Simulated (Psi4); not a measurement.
# C3H7Cl (1-chloropropane) at HSE06/6-31G(d) (spherical functions)

What is the energy change on altering one bond length of C3H7Cl (1-chloropropane) at HSE06/6-31G* (spherical functions)? 

The results are computed with Psi4 1.11.

## 1. The system as given

The species is C3H7Cl (11 atoms), meant as a singlet with charge 0. As SMILES, `CCCCl`. The coordinates come from a PBE0-D4/def2-TZVP relaxation. This is one conformer, not always the lowest.

Bond lengths: C1–C2 1.517 Å, C2–C3 1.511 Å, C3–Cl4 1.790 Å, C1–H5 1.091 Å, C1–H6 1.092 Å, C1–H7 1.094 Å, C2–H8 1.094 Å, C2–H9 1.097 Å, C3–H10 1.089 Å, C3–H11 1.091 Å. Some angles: C1–C2–C3 114.0°, C2–C3–Cl4 112.2°, C1–C2–H8 110.4°, C1–C2–H9 109.9°, C3–C2–H8 109.0°, C3–C2–H9 106.7°, C2–C1–H5 111.0°, C2–C1–H6 111.0°, C2–C1–H7 111.1°, C2–C3–H10 111.6°.

## 2. The energy at HSE06/6-31G(d) (spherical functions)

job.json

```json
{
 "schema_name": "qcschema_input",
 "schema_version": 1,
 "molecule": {
  "schema_name": "qcschema_molecule",
  "schema_version": 2,
  "symbols": ["C", "C", "C", "Cl", "H", "H", "H", "H", "H", "H", "H"],
  "geometry": [-1.53332378, 1.89728503, 0.08050233, -0.25756967, -0.46638441, 1.08394691, 1.83908146, -1.45149864, -0.58675996, 0.6948523, -2.49387157, -3.59388114, -2.41091259, 1.54201652, -1.75177612, -3.00088509, 2.54980746, 1.3751537, -0.17102021, 3.43306545, -0.15722521, -1.64803015, -1.96871668, 1.373075, 0.58751585, -0.08031336, 2.9366344, 2.78073199, -3.07496235, 0.25832556, 3.24277003, 0.00604712, -0.97906711],
  "molecular_charge": 0,
  "molecular_multiplicity": 1,
  "fix_symmetry": "c1",
  "fix_com": true,
  "fix_orientation": true
 },
 "driver": "energy",
 "model": {
  "method": "hse06",
  "basis": "6-31G*"
 },
 "keywords": {
  "reference": "rks",
  "puream": true,
  "e_convergence": 1e-09,
  "d_convergence": 1e-08,
  "scf_type": "pk",
  "dft_radial_points": 99,
  "dft_spherical_points": 590,
  "scf_properties": ["DIPOLE", "LOWDIN_CHARGES", "QUADRUPOLE"]
 }
}
```

Launch:

```bash
$ psi4 --qcschema job.json -n 1 --memory 1600MB
```

stdout (excerpt; [...] marks lines left out):

```text
[...]
  Running in c1 symmetry.
[...]
  Nuclear repulsion =  163.291933843135553
[...]
  Multiplicity = 1
[...]
  Nalpha       = 21
  Nbeta        = 21
[...]
    Number of basis functions: 74
[...]
   @RKS iter   1:  -578.19308721280186   -1.92889e-01   9.17747e-03 DIIS/ADIIS
[...]
   @RKS iter  11:  -578.44517966880494    1.47793e-11   4.66827e-09 DIIS
[...]
    Orbital Energies [Eh]
    ---------------------
    Doubly Occupied:
       1A   -101.670581     2A    -10.268390     3A    -10.222189
       4A    -10.201447     5A     -9.494850     6A     -7.228134
       7A     -7.218666     8A     -7.218510     9A     -0.867226
      10A     -0.778355    11A     -0.682144    12A     -0.592657
      13A     -0.474830    14A     -0.466722    15A     -0.424921
      16A     -0.397934    17A     -0.363798    18A     -0.354492
      19A     -0.339306    20A     -0.287951    21A     -0.285733
[...]
  @RKS Final Energy:  -578.44517966880494
   => Energetics <=
    Nuclear Repulsion Energy =            163.2919338431355527
    One-Electron Energy =               -1117.9054147912786448
    Two-Electron Energy =                 412.3244217948482060
    DFT Exchange-Correlation Energy =     -36.1561205155100964
    Empirical Dispersion Energy =           0.0000000000000000
    VV10 Nonlocal Energy =                  0.0000000000000000
    Total Energy =                       -578.4451796688049399
[...]
 Multipole Moments:
 ------------------------------------------------------------------------------------
     Multipole            Electronic (a.u.)      Nuclear  (a.u.)        Total (a.u.)
 ------------------------------------------------------------------------------------
 L = 1.  Multiply by 2.5417464519 to convert [e a0] to [Debye]
 Dipole X            :        -11.3000694           11.4817870            0.1817176
 Dipole Y            :         40.4117425          -40.1124607            0.2992819
 Dipole Z            :         55.3552772          -54.5747235            0.7805537
 Magnitude           :                                                    0.8554853
 L = 2.  Multiply by 1.3450342976 to convert [e a0^2] to [Debye ang]
 Quadrupole XX       :       -102.6687732           79.1620675          -23.5067057
 Quadrupole XY       :         79.4636611          -79.4997183           -0.0360572
[...]
```

The result, in JSON:

```text
{
 "driver": "energy",
 "model": {
  "method": "hse06",
  "basis": "6-31G*"
 },
 "success": true,
 "return_result": -578.4451796688049,
 "properties": {
  "calcinfo_nbasis": 74,
  "calcinfo_nmo": 74,
  "calcinfo_nalpha": 21,
  "calcinfo_nbeta": 21,
  "calcinfo_natom": 11,
  "nuclear_repulsion_energy": 163.29193384313555,
  "return_energy": -578.4451796688049,
  "scf_one_electron_energy": -1117.9054147912786,
  "scf_two_electron_energy": 412.3244217948482,
  "scf_xc_energy": -36.156120515510096,
  "scf_dipole_moment": [0.1817175680397458, 0.29928186862083095, 0.7805537488807062],
  "scf_total_energy": -578.4451796688049,
  "scf_iterations": 11
 }
}
```

It took 44 s on 1 thread of Intel Xeon Platinum 8488C (Sapphire Rapids), shared host; peak memory 0.91 GiB.

## 3. The distorted shape: energy and forces at HSE06/6-31G(d) (spherical functions)

c3h7cl.inp

```
memory 1600 MB

molecule {
  0 1
  C     -1.060554     1.433557    -0.181004
  C     -0.385454     0.182757     0.349996
  C      0.724046    -0.338543    -0.534104
  Cl     0.118546    -0.890143    -2.125404
  H     -1.524954     1.245557    -1.150604
  H     -1.837154     1.778857     0.504096
  H     -0.339654     2.246257    -0.306804
  H     -1.121254    -0.612243     0.502996
  H      0.061746     0.387057     1.330396
  H      1.471500    -1.627200     0.136700
  H      1.466846     0.432757    -0.741704
  symmetry c1
}

set {
  basis 6-31G*
  reference rks
  puream true
  e_convergence 1e-09
  d_convergence 1e-08
  scf_type pk
  dft_radial_points 99
  dft_spherical_points 590
}

result, w = gradient('hse06', return_wfn=True)
oeprop(w, 'MAYER_INDICES', 'WIBERG_LOWDIN_INDICES', 'DIPOLE')
```

Launch:

```bash
$ psi4 c3h7cl.inp c3h7cl.out -n 1
```

c3h7cl.out (excerpt; [...] marks lines left out):

```text
[...]
  Running in c1 symmetry.
[...]
  Nuclear repulsion =  161.242577494813418
[...]
  Multiplicity = 1
[...]
  Nalpha       = 21
  Nbeta        = 21
[...]
    Number of basis functions: 74
[...]
   @RKS iter   1:  -578.09513754029354   -2.67263e-01   9.36649e-03 ADIIS/DIIS
[...]
   @RKS iter  11:  -578.37064636133471   -1.10276e-11   8.91169e-09 DIIS
[...]
    Orbital Energies [Eh]
    ---------------------
    Doubly Occupied:
       1A   -101.678544     2A    -10.310752     3A    -10.227442
       4A    -10.207595     5A     -9.502590     6A     -7.235928
       7A     -7.226433     8A     -7.226194     9A     -0.868016
      10A     -0.783580    11A     -0.674298    12A     -0.587581
      13A     -0.475047    14A     -0.443200    15A     -0.419374
      16A     -0.401045    17A     -0.361828    18A     -0.344945
      19A     -0.342772    20A     -0.293302    21A     -0.272685
[...]
  @RKS Final Energy:  -578.37064636133471
   => Energetics <=
    Nuclear Repulsion Energy =            161.2425774948134176
    One-Electron Energy =               -1113.6420231555430291
    Two-Electron Energy =                 410.0795087646344541
    DFT Exchange-Correlation Energy =     -36.0507094652395423
    Empirical Dispersion Energy =           0.0000000000000000
    VV10 Nonlocal Energy =                  0.0000000000000000
    Total Energy =                       -578.3706463613347069
[...]
  -Total Gradient:
     Atom            X                  Y                   Z
    ------   -----------------  -----------------  -----------------
       1       -0.001292217927    -0.001869235576     0.003689953454
       2       -0.003491625359     0.010460906695    -0.006567382320
       3       -0.026977883639     0.058583426803    -0.022969806204
       4       -0.002663116279     0.000769670037    -0.004462630683
       5        0.001134873812    -0.000008339594     0.001669357736
       6        0.000983089469     0.000084838619    -0.001876875819
       7       -0.000936046476    -0.001818241324     0.000270459925
       8        0.001135004076     0.000602157457    -0.000379492003
       9       -0.000436994116    -0.000174477380    -0.000868413164
      10        0.039380226609    -0.072860497975     0.034724098473
      11       -0.006839893566     0.006226093654    -0.003233513926
[...]
```

It took 54 s on 1 thread of Intel Xeon Platinum 8488C (Sapphire Rapids), shared host; peak memory 0.9 GiB.

## 4. Results

At HSE06/6-31G* (spherical functions):

| quantity | value |
| --- | --- |
| first shape: total energy | -578.44518 Eh |
| first shape: dipole moment | 2.17 D |
| first shape: HOMO energy | -7.78 eV |
| first shape: LUMO energy | 0.95 eV |
| first shape: HOMO–LUMO gap | 8.72 eV |
| distorted shape: total energy | -578.37065 Eh |
| distorted shape: dipole moment | 2.02 D |
| distorted shape: HOMO energy | -7.42 eV |
| distorted shape: LUMO energy | -0.62 eV |
| distorted shape: HOMO–LUMO gap | 6.80 eV |
| distorted shape: largest force on an atom | 4.618 eV/Å |
| energy change with the C3–H10 bond stretched from 1.089 to 1.634 Å | 2.028 eV |

In words: With the C3–H10 bond stretched from 1.089 to 1.634 Å the energy rises by 2.03 eV (196 kJ/mol). The first shape isn't relaxed at this level, so the change isn't measured from a minimum.
